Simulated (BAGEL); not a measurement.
# C3H7O (SMILES C[CH]CO) at UHF/3-21G (density fitting with qzvpp-jkfit)

Aim: the energy change on altering one bond length of C3H7O at UHF/3-21G (density fitting with qzvpp-jkfit), from 2 runs. 

The results are computed with BAGEL 1.2.2.

1 further run of the same task is left out (set aside as unsound or not needed). Runs told in other sessions of the task aren't counted.

## (1) The structure to begin with

The species is C3H7O (11 atoms), meant as a doublet with charge 0. As SMILES, `C[CH]CO`. Geometry: relaxed at GFN2-xTB. This is one conformer, not always the lowest.

Bond lengths: C1–C2 1.475 Å, C2–C3 1.482 Å, C3–O4 1.411 Å, C1–H5 1.092 Å, C1–H6 1.086 Å, C1–H7 1.098 Å, C2–H8 1.077 Å, C3–H9 1.113 Å, C3–H10 1.105 Å, O4–H11 0.962 Å. Some angles: C1–C2–C3 122.5°, C2–C3–O4 111.3°, C1–C2–H8 120.0°, C3–C2–H8 116.9°, C2–C1–H5 110.9°, C2–C1–H6 109.9°, C2–C1–H7 111.5°, C2–C3–H9 110.0°, C2–C3–H10 109.4°, O4–C3–H9 109.3°.

## (2) The energy at UHF/3-21G (density fitting with qzvpp-jkfit)

job.json

```json
{ "bagel": [

{
  "title": "molecule",
  "basis": "3-21g",
  "df_basis": "qzvpp-jkfit",
  "angstrom": true,
  "geometry": [
    { "atom": "C", "xyz": [   -0.919630,    1.151100,   -0.159770 ] },
    { "atom": "C", "xyz": [    0.368120,    0.506360,   -0.477200 ] },
    { "atom": "C", "xyz": [    0.774440,   -0.792520,    0.108170 ] },
    { "atom": "O", "xyz": [   -0.345220,   -1.528270,    0.552060 ] },
    { "atom": "H", "xyz": [   -1.353300,    1.614540,   -1.048200 ] },
    { "atom": "H", "xyz": [   -1.611890,    0.416690,    0.242360 ] },
    { "atom": "H", "xyz": [   -0.796570,    1.949900,    0.583410 ] },
    { "atom": "H", "xyz": [    1.113940,    1.042210,   -1.039450 ] },
    { "atom": "H", "xyz": [    1.467370,   -0.624810,    0.962410 ] },
    { "atom": "H", "xyz": [    1.345590,   -1.370080,   -0.641060 ] },
    { "atom": "H", "xyz": [   -0.042830,   -2.365120,    0.917270 ] }
  ]
},
{
  "title": "uhf",
  "nopen": 1
},
{
  "title": "print",
  "file": "orbitals.molden",
  "orbitals": true
}

]}
```

Started as:

```bash
$ BAGEL_NUM_THREADS=1 BAGEL job.json > job.out
```

The log of the run:

```text
* using 1 threads per process

  ===============================================================
  ===============================================================

  *** Geometry ***

  { "atom" : "C", "xyz" : [     -1.737849,      2.175264,     -0.301922 ] },
  { "atom" : "C", "xyz" : [      0.695646,      0.956882,     -0.901777 ] },
  { "atom" : "C", "xyz" : [      1.463480,     -1.497646,      0.204412 ] },
  { "atom" : "O", "xyz" : [     -0.652371,     -2.888012,      1.043242 ] },
  { "atom" : "H", "xyz" : [     -2.557366,      3.051038,     -1.980811 ] },
  { "atom" : "H", "xyz" : [     -3.046031,      0.787430,      0.457994 ] },
  { "atom" : "H", "xyz" : [     -1.505299,      3.684777,      1.102485 ] },
  { "atom" : "H", "xyz" : [      2.105042,      1.969491,     -1.964276 ] },
  { "atom" : "H", "xyz" : [      2.772927,     -1.180720,      1.818691 ] },
  { "atom" : "H", "xyz" : [      2.542797,     -2.589076,     -1.211428 ] },
  { "atom" : "H", "xyz" : [     -0.080937,     -4.469429,      1.733389 ] },

  Number of auxiliary basis functions:      428

  Since a DF basis is specified, we compute 2- and 3-index integrals:
    o Being stored without compression. Storage requirement is 0.009 GB

  Number of basis functions:       50
  Number of electrons      :       33

    * METHOD: MOLECULE                             0.14

  *** Open-shell HF ***

  === Nuclear Repulsion ===
   124.9087679665

      * DIIS with orbital gradients will be used.

  === UHF iteration (3-21g) ===
      0       -191.28213525          0.04806766           0.05
      1       -191.38617697          0.02112509           0.06
      2       -191.40394987          0.01194695           0.06
      3       -191.40995502          0.00130934           0.06
      4       -191.41047166          0.00034112           0.06
      5       -191.41054325          0.00010588           0.06
      6       -191.41058096          0.00002142           0.06
      7       -191.41058804          0.00001017           0.06
      8       -191.41059085          0.00000525           0.06
      9       -191.41059170          0.00000169           0.06
     10       -191.41059183          0.00000070           0.06
     11       -191.41059186          0.00000033           0.06
     12       -191.41059186          0.00000018           0.06
     13       -191.41059186          0.00000009           0.06
     14       -191.41059186          0.00000004           0.06
     15       -191.41059186          0.00000001           0.06
     16       -191.41059186          0.00000001           0.06
    * SCF iteration converged.

    * S^2 (UHF) is 0.7651

    * Permanent dipole moment:
           (   -0.686306,     0.272500,    -0.113583) a.u.

    * METHOD: UHF                                  1.03

    * METHOD: PRINT                                0.00

  ===============================================================
```

Run time: 1.4 s. Hardware: 1 thread of Arm Neoverse V2, shared host.

## (3) The distorted shape, same level

input.json

```json
{ "bagel" : [

{
  "title" : "molecule",
  "basis" : "3-21g",
  "df_basis" : "qzvpp-jkfit",
  "angstrom" : "true",
  "geometry" : [
    { "atom" : "C", "xyz" : [      -0.964984,       1.276614,      -0.214545 ] },
    { "atom" : "C", "xyz" : [       0.322766,       0.631874,      -0.531975 ] },
    { "atom" : "C", "xyz" : [       0.729086,      -0.667006,       0.053395 ] },
    { "atom" : "O", "xyz" : [      -0.390574,      -1.402756,       0.497285 ] },
    { "atom" : "H", "xyz" : [      -1.398654,       1.740054,      -1.102975 ] },
    { "atom" : "H", "xyz" : [      -1.657244,       0.542204,       0.187585 ] },
    { "atom" : "H", "xyz" : [      -0.841924,       2.075414,       0.528635 ] },
    { "atom" : "H", "xyz" : [       1.068586,       1.167724,      -1.094225 ] },
    { "atom" : "H", "xyz" : [       1.422016,      -0.499296,       0.907635 ] },
    { "atom" : "H", "xyz" : [       1.300236,      -1.244566,      -0.695835 ] },
    { "atom" : "H", "xyz" : [      -0.042830,      -2.365120,       0.917270 ] }
  ]
},

{ "title" : "uhf", "nopen" : 1 },

{ "title" : "print", "file" : "orbitals.molden", "orbitals" : "true" }

]}
```

Started as:

```bash
$ BAGEL_NUM_THREADS=1 BAGEL input.json > input.out
```

The log of the run:

```text
* using 1 threads per process

  ===============================================================
  ===============================================================

  *** Geometry ***

  { "atom" : "C", "xyz" : [     -1.823555,      2.412451,     -0.405431 ] },
  { "atom" : "C", "xyz" : [      0.609939,      1.194069,     -1.005287 ] },
  { "atom" : "C", "xyz" : [      1.377773,     -1.260459,      0.100902 ] },
  { "atom" : "O", "xyz" : [     -0.738078,     -2.650825,      0.939732 ] },
  { "atom" : "H", "xyz" : [     -2.643073,      3.288226,     -2.084321 ] },
  { "atom" : "H", "xyz" : [     -3.131737,      1.024617,      0.354484 ] },
  { "atom" : "H", "xyz" : [     -1.591006,      3.921964,      0.998975 ] },
  { "atom" : "H", "xyz" : [      2.019335,      2.206679,     -2.067786 ] },
  { "atom" : "H", "xyz" : [      2.687221,     -0.943533,      1.715182 ] },
  { "atom" : "H", "xyz" : [      2.457090,     -2.351889,     -1.314938 ] },
  { "atom" : "H", "xyz" : [     -0.080937,     -4.469429,      1.733389 ] },

  Number of auxiliary basis functions:      428

  Since a DF basis is specified, we compute 2- and 3-index integrals:
    o Being stored without compression. Storage requirement is 0.009 GB

  Number of basis functions:       50
  Number of electrons      :       33

    * METHOD: MOLECULE                             0.14

  *** Open-shell HF ***

  === Nuclear Repulsion ===
   124.1501667672

      * DIIS with orbital gradients will be used.

  === UHF iteration (3-21g) ===
      0       -191.26180351          0.04894094           0.05
      1       -191.36777757          0.02288403           0.05
      2       -191.38755488          0.01392994           0.05
      3       -191.39562131          0.00142648           0.05
      4       -191.39617914          0.00038618           0.05
      5       -191.39625702          0.00010987           0.05
      6       -191.39629528          0.00002210           0.05
      7       -191.39630255          0.00001029           0.05
      8       -191.39630548          0.00000541           0.06
      9       -191.39630639          0.00000180           0.06
     10       -191.39630656          0.00000077           0.05
     11       -191.39630660          0.00000034           0.06
     12       -191.39630660          0.00000020           0.05
     13       -191.39630661          0.00000009           0.06
     14       -191.39630661          0.00000005           0.06
     15       -191.39630661          0.00000002           0.06
     16       -191.39630661          0.00000001           0.05
     17       -191.39630661          0.00000001           0.06
    * SCF iteration converged.

    * S^2 (UHF) is 0.7651

    * Permanent dipole moment:
           (   -0.693212,     0.280578,    -0.116820) a.u.

    * METHOD: UHF                                  1.07

    * METHOD: PRINT                                0.00

  ===============================================================
```

Run time: 1.4 s. Hardware: 1 thread of Arm Neoverse V2, shared host.

## (4) Summary of results

Level: UHF/3-21G (density fitting with qzvpp-jkfit).

| quantity | value |
| --- | --- |
| first shape: total energy | -191.41059 Eh |
| first shape: dipole moment | 1.90 D |
| first shape: ⟨S²⟩ | 0.765 |
| distorted shape: total energy | -191.39631 Eh |
| distorted shape: dipole moment | 1.92 D |
| distorted shape: ⟨S²⟩ | 0.765 |
| energy change with the O4–H11 bond stretched from 0.962 to 1.106 Å | 0.389 eV |

In words: With the O4–H11 bond stretched from 0.962 to 1.106 Å the energy rises by 0.39 eV (9.0 kcal/mol). The first shape isn't relaxed at this level, so the change isn't measured from a minimum.
